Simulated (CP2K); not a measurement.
# CH4Si (SMILES C[SiH]) at PBE/DZVP-MOLOPT-SR-GTH (core potential)

Aim: the vertical singlet–triplet gap of CH4Si at PBE/DZVP-MOLOPT-SR-GTH (core potential), from 2 runs. 

Program for the calculation: CP2K 2026.2.

2 further runs of the same task are left out: 2 set aside as unsound or not needed.

## (1) The structure to begin with

CH4Si has 6 atoms, charge 0, and is taken as a singlet. SMILES: `C[SiH]`. Geometry: relaxed at PBE0-D4/def2-TZVP.

Bond lengths: C1–Si2 1.892 Å, C1–H3 1.098 Å, C1–H4 1.091 Å, C1–H5 1.098 Å, Si2–H6 1.531 Å. Angles: C1–Si2–H6 94.2°, Si2–C1–H3 109.7°, Si2–C1–H4 113.8°, Si2–C1–H5 109.5°, H3–C1–H4 109.0°, H3–C1–H5 105.5°, H4–C1–H5 109.0°.

## (2) The energy at PBE/DZVP-MOLOPT-SR-GTH (core potential)

The input, molecule.inp:

```
&GLOBAL
  PROJECT_NAME molecule
  RUN_TYPE ENERGY
  PRINT_LEVEL MEDIUM
&END GLOBAL
&FORCE_EVAL
  METHOD QS
  &DFT
    BASIS_SET_FILE_NAME BASIS_MOLOPT
    POTENTIAL_FILE_NAME GTH_POTENTIALS
    ! Quickstep
    &QS
      METHOD GPW
      EPS_DEFAULT 1.0E-10
    &END QS
    &MGRID
      CUTOFF 400
      REL_CUTOFF 50
      NGRIDS 4
    &END MGRID
    &POISSON
      PERIODIC NONE
      POISSON_SOLVER MULTIPOLE
    &END POISSON
    ! self-consistent field
    &SCF
      SCF_GUESS ATOMIC
      EPS_SCF 1.0E-06
      MAX_SCF 40
      &OT
        MINIMIZER DIIS
        PRECONDITIONER FULL_ALL
      &END OT
      &OUTER_SCF
        EPS_SCF 1.0E-06
        MAX_SCF 8
      &END OUTER_SCF
    &END SCF
    ! functional
    &XC
      &XC_FUNCTIONAL PBE
      &END XC_FUNCTIONAL
    &END XC
    ! extra output
    &PRINT
      &MOMENTS
        PERIODIC F
        REFERENCE COM
        MAX_MOMENT 1
      &END MOMENTS
      &MO_CUBES
        NLUMO 1
        NHOMO -1
        WRITE_CUBE F
      &END MO_CUBES
      &HIRSHFELD OFF
      &END HIRSHFELD
    &END PRINT
  &END DFT
  ! structure
  &SUBSYS
    ! vacuum box
    &CELL
      ABC 9.1 9.9 9.5
      PERIODIC NONE
    &END CELL
    &COORD
      C     -0.093500    -0.366000    -0.370300
      Si     0.917300     0.209800     1.122300
      H     -1.156900    -0.410100    -0.102200
      H      0.215000    -1.335600    -0.763000
      H     -0.024000     0.382000    -1.170800
      H      0.142200     1.520000     1.284000
    &END COORD
    &TOPOLOGY
      &CENTER_COORDINATES
      &END CENTER_COORDINATES
    &END TOPOLOGY
    &KIND C
      BASIS_SET DZVP-MOLOPT-SR-GTH-q4
      POTENTIAL GTH-PBE-q4
    &END KIND
    &KIND Si
      BASIS_SET DZVP-MOLOPT-SR-GTH-q4
      POTENTIAL GTH-PBE-q4
    &END KIND
    &KIND H
      BASIS_SET DZVP-MOLOPT-SR-GTH-q1
      POTENTIAL GTH-PBE-q1
    &END KIND
  &END SUBSYS
&END FORCE_EVAL
```

Launch:

```sh
OMP_NUM_THREADS=1 cp2k.psmp -i molecule.inp > molecule.out 2>&1
```

Output:

```text
CP2K| version string:                                       CP2K version 2026.2
[...]
 GLOBAL| Method name                                                        CP2K
[...]
 GLOBAL| Run type                                                         ENERGY
[...]
 DFT| Spin restricted Kohn-Sham (RKS) calculation                            RKS
 DFT| Multiplicity                                                             1
[...]
 DFT| Charge                                                                   0
[...]
 FUNCTIONAL| PBE:
 QS| Method:                                                                 GPW
[...]
 QS| Density cutoff [a.u.]:                                                200.0
[...]
 QS| Relative density cutoff [a.u.]:                                        25.0
[...]
                             - Atoms:                                          6
[...]
                             - Spherical basis functions:                     46
[...]
 Number of electrons:                                                         12
[...]
     1 OT DIIS     0.15E+00    0.9     0.29452260       -10.6280919080 -1.06E+01
[...]
    24 OT DIIS     0.15E+00    0.9     0.00000077       -11.8959472732 -1.92E-11
  *** SCF run converged in    24 steps ***
[...]
  Overlap energy of the core charge distribution:               0.00000081983689
  Self energy of the core charge distribution:                -29.23489619038380
  Core Hamiltonian energy:                                      8.32963893306030
  Hartree energy:                                              13.31468802167804
  Exchange-correlation energy:                                 -4.30537885743603
  Total energy:                                               -11.89594727324459
[...]
                     Mulliken Population Analysis
 #  Atom  Element  Kind  Atomic population                           Net charge
       1     C        1          4.395369                             -0.395369
       2     Si       2          3.912423                              0.087577
       3     H        3          0.908643                              0.091357
       4     H        3          0.918680                              0.081320
       5     H        3          0.909001                              0.090999
       6     H        3          0.955885                              0.044115
 # Total charge                             12.000000                  0.000000
[...]
  Dipole moment [Debye]
    X= -0.5648513E+00 Y= -0.1505686E+00 Z= -0.6916754E+00  Total=      0.9056173
[...]
 HOMO - LUMO gap [eV] :    1.800736
 ENERGY| Total FORCE_EVAL ( QS ) energy [hartree]            -11.895947273244589
[...]
```

It took 23 s on 1 thread of Arm Neoverse V2, shared host; peak memory 0.72 GiB.

## (3) The triplet, same level

The input, mol.inp:

```
&GLOBAL
    PROJECT_NAME mol
    RUN_TYPE ENERGY
    PRINT_LEVEL MEDIUM
&END GLOBAL

&FORCE_EVAL
    METHOD QUICKSTEP
    &DFT
        BASIS_SET_FILE_NAME BASIS_MOLOPT
        POTENTIAL_FILE_NAME GTH_POTENTIALS
        CHARGE 0
        MULTIPLICITY 3
        UKS T
        &QS
            METHOD GPW
            EPS_DEFAULT 1.0E-10
        &END QS
        ! real-space grids
        &MGRID
            CUTOFF 400
            REL_CUTOFF 50
            NGRIDS 4
        &END MGRID
        &POISSON
            PERIODIC NONE
            POISSON_SOLVER MULTIPOLE
        &END POISSON
        ! self-consistent field
        &SCF
            SCF_GUESS ATOMIC
            EPS_SCF 1.0E-06
            MAX_SCF 30
            &OT ON
                MINIMIZER CG
                PRECONDITIONER FULL_SINGLE_INVERSE
            &END OT
            &OUTER_SCF
                EPS_SCF 1.0E-06
                MAX_SCF 8
            &END OUTER_SCF
        &END SCF
        ! functional
        &XC
            &XC_FUNCTIONAL PBE
            &END XC_FUNCTIONAL
        &END XC
        ! extra output
        &PRINT
            &MOMENTS
                PERIODIC F
                REFERENCE COM
                MAX_MOMENT 1
            &END MOMENTS
            &MO_CUBES
                NLUMO 3
                NHOMO -1
                WRITE_CUBE F
            &END MO_CUBES
            &HIRSHFELD OFF
            &END HIRSHFELD
        &END PRINT
    &END DFT
    ! atoms, cell and kinds
    &SUBSYS
        ! box in angstrom
        &CELL
            ABC [angstrom] 9.1 9.9 9.5
            PERIODIC NONE
        &END CELL
        &COORD
            SCALED T
            C    0.50289011   0.45371717   0.45506316
            Si   0.61396703   0.51187879   0.61217895
            H    0.38603297   0.44926263   0.48328421
            H    0.53679121   0.35577778   0.41372632
            H    0.51052747   0.52927273   0.37080000
            H    0.52879121   0.64422222   0.62920000
        &END COORD
        &KIND C
            BASIS_SET DZVP-MOLOPT-SR-GTH-q4
            POTENTIAL GTH-PBE-q4
        &END KIND
        &KIND Si
            BASIS_SET DZVP-MOLOPT-SR-GTH-q4
            POTENTIAL GTH-PBE-q4
        &END KIND
        &KIND H
            BASIS_SET DZVP-MOLOPT-SR-GTH-q1
            POTENTIAL GTH-PBE-q1
        &END KIND
    &END SUBSYS
&END FORCE_EVAL
```

Launch:

```sh
OMP_NUM_THREADS=1 cp2k.psmp -i mol.inp -o mol.out
```

Output:

```text
CP2K| version string:                                       CP2K version 2026.2
[...]
 GLOBAL| Method name                                                        CP2K
[...]
 GLOBAL| Run type                                                         ENERGY
[...]
 DFT| Spin unrestricted (spin-polarized) Kohn-Sham calculation               UKS
 DFT| Multiplicity                                                             3
[...]
 DFT| Charge                                                                   0
[...]
 FUNCTIONAL| PBE:
 QS| Method:                                                                 GPW
[...]
 QS| Density cutoff [a.u.]:                                                200.0
[...]
 QS| Relative density cutoff [a.u.]:                                        25.0
[...]
                             - Atoms:                                          6
[...]
                             - Spherical basis functions:                     46
[...]
 Number of electrons:                                                          7
[...]
     1 OT CG       0.80E-01    1.4     0.09672597       -10.3772962500 -1.04E+01
[...]
     2 OT CG       0.32E+00    1.5     0.00000086       -11.8587932875 -5.53E-10
  *** SCF run converged in     2 steps ***
[...]
  Overlap energy of the core charge distribution:               0.00000081983716
  Self energy of the core charge distribution:                -29.23489619038380
  Core Hamiltonian energy:                                      8.30880673700947
  Hartree energy:                                              13.37768266862784
  Exchange-correlation energy:                                 -4.31038732255761
  Total energy:                                               -11.85879328746693
[...]
                     Mulliken Population Analysis
 #  Atom  Element  Kind  Atomic population (alpha,beta) Net charge  Spin moment
       1     C        1         2.225861     2.143506    -0.369367     0.082355
       2     Si       2         2.887326     1.080078     0.032596     1.807249
       3     H        3         0.464228     0.442675     0.093097     0.021553
       4     H        3         0.457324     0.461150     0.081525    -0.003826
       5     H        3         0.464250     0.442717     0.093033     0.021532
       6     H        3         0.501011     0.429874     0.069115     0.071136
 # Total charge and spin        7.000000     5.000000    -0.000000     2.000000
[...]
  Dipole moment [Debye]
    X= -0.8571391E-01 Y= -0.4595132E+00 Z= -0.4280639E+00  Total=      0.6338280
[...]
 HOMO - LUMO gap [eV] :    3.290505
 ENERGY| Total FORCE_EVAL ( QS ) energy [hartree]            -11.858793287466931
[...]
```

It took 76 s on 1 thread of Arm Neoverse V2, shared host; peak memory 0.92 GiB.

## (4) Results

Level: PBE/DZVP-MOLOPT-SR-GTH (core potential).

| quantity | value |
| --- | --- |
| singlet: total energy | -11.89595 Eh |
| singlet: dipole moment | 0.91 D |
| singlet: HOMO energy | -4.92 eV |
| singlet: LUMO energy | -3.12 eV |
| singlet: HOMO–LUMO gap | 1.80 eV |
| triplet: total energy | -11.85879 Eh |
| triplet: dipole moment | 0.63 D |
| triplet: HOMO energy (highest over α and β) | -3.95 eV |
| triplet: LUMO energy (lowest over α and β) | -3.92 eV |
| triplet: ⟨S²⟩ | 2.003 |
| vertical energy of the triplet above the singlet | 1.011 eV |

In words: At this shape the triplet lies 1.01 eV (98 kJ/mol) above the singlet.
